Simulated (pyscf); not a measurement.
Optimised with ωB97X-D3(BJ)/def2-SVP in PySCF.

**Question.** Estimate the classical barrier height and the reaction energy of `[OH][SiH3]` + `[OH][Ga]([OH])[F]` -> `[OH][SiH2][O][Ga]([OH])[F]` + `[H][H]` at ωB97M-D3(BJ)/def2-TZVP. The step runs on the singlet surface, breaks H–O, Ga–O, H–Si and forms Ga–O, H–H, O–Si; take the separated reactants as zero.

**Answer.** ΔE‡ = 7.9 kcal/mol, ΔE = -28.3 kcal/mol. Zero-point energy shifts the barrier by -0.8 kcal/mol. It is a multi-bond step, with an imaginary mode of 1560i cm⁻¹. On the reactant side the descent ends in an adduct with a Ga–O, O–Si contact, 21.7 kcal/mol under the separated species and 26.3 kcal/mol under the saddle at ωB97X-D3(BJ)/def2-TZVP. On the product side the descent ends in a loose adduct of H₂ with the other product, 1.1 kcal/mol under the separated products and 37.9 kcal/mol under the saddle at ωB97X-D3(BJ)/def2-TZVP. What is counted as formed (Ga–O, O–Si) is already present as a longer contact in the reactant adduct; forming that adduct is a step of its own. What is counted as broken (Ga–O) persists as a longer contact inside the product molecule, also once H₂ has left. At the saddle there is also a short H–Si contact that neither side keeps. At ωB97X-D3(BJ)/def2-TZVP the barrier from the zero used here is 4.5 kcal/mol. HO–SiH₂–O–Ga(OH)–F is closed into a four-membered ring by a dative Ga–O contact from the OH on silicon, which also brings Ga and Si close together. One saddle was located; it need not be the lowest between these sides. Elements up to Kr have no core potential and no relativistic terms here.
